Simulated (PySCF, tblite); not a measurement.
Breaking a bond: C2H6, SMILES CC, singlet. The C1–C5 bond (C1 also carries H, H, H; C5 carries H, H, H) is pulled apart rigidly from the PBE0/def2-TZVP optimised geometry. Each curve is given relative to its own lowest point near equilibrium.

```
R / Å      A      B      C      D
-----  -----  -----  -----  -----
1.20   103.2  106.9  105.8  112.0
1.30    39.5   43.1   42.1   44.5
1.36    18.4   21.3   20.5   21.7
1.42     6.2    8.2    7.7    8.1
1.46     1.9    3.2    2.9    3.0
1.52     0.0    0.0    0.0    0.0
1.57     1.6    0.4    0.7    0.8
1.59     2.9    1.2    1.6    1.8
1.67    11.2    7.0    8.0    8.7
1.75    23.0   16.1   17.6   19.0
1.87    44.6   33.1   35.4   37.9
2.05    80.0   61.4   65.0   69.0
2.30   126.7   99.4  104.9  131.0
2.52   160.4  128.3  135.6  157.6
2.75   187.0  153.2  157.2  170.2
3.04   209.5  177.4  170.3  177.1
3.36   223.5  196.8  176.6  180.2
3.70   230.6  211.4  179.4  181.4
4.10   233.0  223.0      —  181.9
4.59   233.4  231.3      —  182.2
5.35   233.5  236.3      —  182.3
```

Energies in mEh.

**Question.** Which curve belongs to which method? The methods are GFN2-xTB, 300 K electronic temperature run with tblite; restricted BP86/6-31G*, spherical d in PySCF 2.14.0; unrestricted B3LYP/6-31G*, spherical d run with PySCF; MP2 on UHF/cc-pVDZ, 2 core orbitals frozen (PySCF 2.14.0).

**Answer.** A is GFN2-xTB; B is RKS-BP86/6-31G*; C is UKS-B3LYP/6-31G*; D is UMP2.

Dashes: no converged value, or the column stops at the first point that the program doubted or that broke a chosen test of continuity, which isn't proof of a fault.

The unrestricted determinant behind UMP2 is spin-contaminated at 2.30 to 5.35 Å (<S²> up to 1.0, against 0.00 for a pure singlet). The restricted form behind RKS-BP86/6-31G* keeps the bonding electrons paired and can't separate into open-shell fragments. The unrestricted solution behind UKS-B3LYP/6-31G* changes between 3.70 and 4.10 Å, which can leave a kink. The unrestricted determinant behind UKS-B3LYP/6-31G* is spin-contaminated at 2.75 to 3.70 Å (<S²> up to 1.0, against 0.00 for a pure singlet).
